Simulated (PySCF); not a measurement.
**HNO (nitroxyl): MP2/def2-QZVPP**

What is the vertical ionisation energy of HNO (nitroxyl) at MP2/def2-QZVPP? 

Program for the calculation: PySCF 2.14.0.

### 1 The molecule

HNO: 3 atoms, total charge 0, spin state singlet. SMILES: `N=O`. The shape is that of a GFN2-xTB optimisation.

Bond lengths: N1–O2 1.201 Å, N1–H3 1.062 Å. Angles: O2–N1–H3 112.4°.

### 2 A single-point energy at MP2/def2-QZVPP

Contents of calc.py:

```python
from pyscf import gto, mp

mol = gto.M(
    atom='N -0.275940 0.297220 -0.114780; O 0.768580 0.418030 0.466150; H -0.492640 -0.715240 -0.351380',
    basis='def2-qzvpp',
    max_memory=1860,
    spin=0,
    charge=0,
    verbose=4,
)

calc0 = mol.RHF()
calc0.conv_tol = 1e-10
calc0.kernel()
if not calc0.converged:
    calc0 = calc0.newton().run(calc0.mo_coeff, calc0.mo_occ)

pt = mp.MP2(calc0, frozen=2).run()
etot = pt.e_tot
print(f'total energy: {etot:.8f} hartree')
```

Started as:

```console
$ OMP_NUM_THREADS=1 python calc.py
```

The log of the run:

```text
PySCF version 2.14.0

[INPUT] num. atoms = 3
[INPUT] num. electrons = 16
[INPUT] charge = 0
[INPUT] spin (= nelec alpha-beta = 2S) = 0
[INPUT] symmetry False subgroup None
[INPUT] Mole.unit = angstrom
[INPUT] Symbol           X                Y                Z      unit          X                Y                Z       unit  Magmom
[INPUT]  1 N     -0.275940000000   0.297220000000  -0.114780000000 AA   -0.521451026812   0.561664398743  -0.216902764578 Bohr   0.0
[INPUT]  2 O      0.768580000000   0.418030000000   0.466150000000 AA    1.452405704818   0.789962211852   0.880895832966 Bohr   0.0
[INPUT]  3 H     -0.492640000000  -0.715240000000  -0.351380000000 AA   -0.930954678006  -1.351607713334  -0.664011965650 Bohr   0.0

nuclear repulsion = 30.4051266832744
number of shells = 44
number of NR pGTOs = 187
number of NR cGTOs = 144
basis = def2-qzvpp
ecp = {}

******** <class 'pyscf.scf.hf.RHF'> ********
method = RHF
initial guess = minao
damping factor = 0
level_shift factor = 0
DIIS = <class 'pyscf.scf.diis.CDIIS'>
diis_start_cycle = 1
diis_space = 8
diis_damp = 0
SCF conv_tol = 1e-10
SCF conv_tol_grad = None
SCF max_cycles = 50
direct_scf = True
direct_scf_tol = 1e-13
Set gradient conv threshold to 1e-05
Initial guess from minao.
init E= -129.910128375562
  HOMO = -0.206875508971706  LUMO = -0.092301695706734  gap/eV = 3.11771
cycle= 1 E= -129.765001855938  delta_E= 0.145  |g|= 0.631  |ddm|=  1.4
  HOMO = -0.413065920301221  LUMO = 0.0177516370929318  gap/eV = 11.72314
cycle= 2 E= -129.798197910704  delta_E= -0.0332  |g|= 0.553  |ddm|= 0.527
  HOMO = -0.429866574437888  LUMO = 0.0555577643983831  gap/eV = 13.20907
cycle= 3 E= -129.847396339346  delta_E= -0.0492  |g|= 0.0566  |ddm|= 0.213
  HOMO = -0.417811219158285  LUMO = 0.0768473984713047  gap/eV = 13.46035
cycle= 4 E= -129.848300763924  delta_E= -0.000904  |g|= 0.0232  |ddm|= 0.0399
  HOMO = -0.423749385464564  LUMO = 0.0754567611286561  gap/eV = 13.58409
cycle= 5 E= -129.848509715575  delta_E= -0.000209  |g|= 0.00756  |ddm|= 0.023
  HOMO = -0.423700035665906  LUMO = 0.0764254044229205  gap/eV = 13.60911
cycle= 6 E= -129.848550714522  delta_E= -4.1e-05  |g|= 0.00361  |ddm|= 0.0102
  HOMO = -0.424197359885039  LUMO = 0.0763048732435792  gap/eV = 13.61936
cycle= 7 E= -129.848560017193  delta_E= -9.3e-06  |g|= 0.00112  |ddm|= 0.00584
  HOMO = -0.424170574058017  LUMO = 0.0764006150152632  gap/eV = 13.62124
cycle= 8 E= -129.848560836273  delta_E= -8.19e-07  |g|= 0.00022  |ddm|= 0.00179
  HOMO = -0.424158296068335  LUMO = 0.076392014095557  gap/eV = 13.62067
cycle= 9 E= -129.848560878962  delta_E= -4.27e-08  |g|= 5.03e-05  |ddm|= 0.000533
  HOMO = -0.424159084527226  LUMO = 0.0763895347658483  gap/eV = 13.62062
cycle= 10 E= -129.848560880896  delta_E= -1.93e-09  |g|= 1.01e-05  |ddm|= 0.00017
  HOMO = -0.42415990806742  LUMO = 0.0763891344781378  gap/eV = 13.62063
cycle= 11 E= -129.848560880964  delta_E= -6.75e-11  |g|= 2.6e-06  |ddm|= 3e-05
  HOMO = -0.424160101813204  LUMO = 0.0763889131075324  gap/eV = 13.62063
Extra cycle  E= -129.848560880967  delta_E= -2.56e-12  |g|= 1.41e-06  |ddm|= 3.96e-06
converged SCF energy = -129.848560880967

******** <class 'pyscf.mp.mp2.RMP2'> ********
nocc = 6, nmo = 142
frozen orbitals 2
E(RMP2) = -130.314601095508  E_corr = -0.466040214541272
E(SCS-RMP2) = -130.310251513032  E_corr = -0.461690632065267
E_corr(same-spin) = -0.112566490827992
E_corr(oppo-spin) = -0.353473723713281
total energy: -130.31460110 hartree
```

It took 7.5 s on 1 thread of Arm Neoverse V1, shared host; peak memory 0.59 GiB.

### 3 The doublet cation at the same level

Contents of calc.py:

```python
from pyscf import gto, scf, mp

mol = gto.Mole()
mol.atom = '''
N       -0.275940       0.297220      -0.114780
O        0.768580       0.418030       0.466150
H       -0.492640      -0.715240      -0.351380
'''
mol.basis = 'def2-qzvpp'
mol.spin = 1
mol.max_memory = 1860
mol.verbose = 3
mol.charge = 1
mol.build()

hf = scf.UHF(mol)
hf.conv_tol = 1e-10
hf.kernel()
if not hf.converged:
    hf = hf.newton().run(hf.mo_coeff, hf.mo_occ)

pt = mp.MP2(hf, frozen=2).run()
energy = pt.e_tot
print('E = %.10f Eh' % energy)
```

Started as:

```console
$ OMP_NUM_THREADS=1 python calc.py
```

The log of the run:

```text
converged SCF energy = -129.487728051477  <S^2> = 0.94323624  2S+1 = 2.1847071
E(UMP2) = -129.915486012309  E_corr = -0.427757960832524
E(SCS-UMP2) = -129.908889247155  E_corr = -0.421161195678058
E = -129.9154860123 Eh
```

Wall time 34 s (1 thread of Arm Neoverse V1, shared host); peak memory 0.93 GiB.

### 4 What came out

At MP2/def2-QZVPP, 2 core orbitals frozen:

| quantity | value |
| --- | --- |
| singlet HNO: total energy | -130.31460 Eh |
| singlet HNO: dipole moment (Hartree–Fock density) | 2.03 D |
| singlet HNO: HOMO energy (Hartree–Fock orbitals) | -11.54 eV |
| singlet HNO: LUMO energy (Hartree–Fock orbitals) | 2.08 eV |
| singlet HNO: HOMO–LUMO gap (Hartree–Fock orbitals) | 13.62 eV |
| singlet HNO: correlation energy (2 core orbitals frozen) | -466.0 mEh |
| doublet cation: total energy | -129.91549 Eh |
| doublet cation: HOMO energy (Hartree–Fock orbitals) (highest over α and β) | -24.46 eV |
| doublet cation: LUMO energy (Hartree–Fock orbitals) (lowest over α and β) | -8.35 eV |
| doublet cation: correlation energy (2 core orbitals frozen) | -427.8 mEh |
| doublet cation: ⟨S²⟩ of the reference determinant | 0.943 |
| vertical ionisation energy (to the doublet cation) | 10.860 eV |

In words: Removing an electron at fixed nuclei costs 10.86 eV (1048 kJ/mol). Mulliken charges (singlet HNO) of the mean-field density run from -0.16 on O2 to +0.18 on H3; in a basis this large or diffuse they mean little. ⟨S²⟩ (doublet cation) is 0.94 where a pure doublet has 0.75: the reference is spin-contaminated.
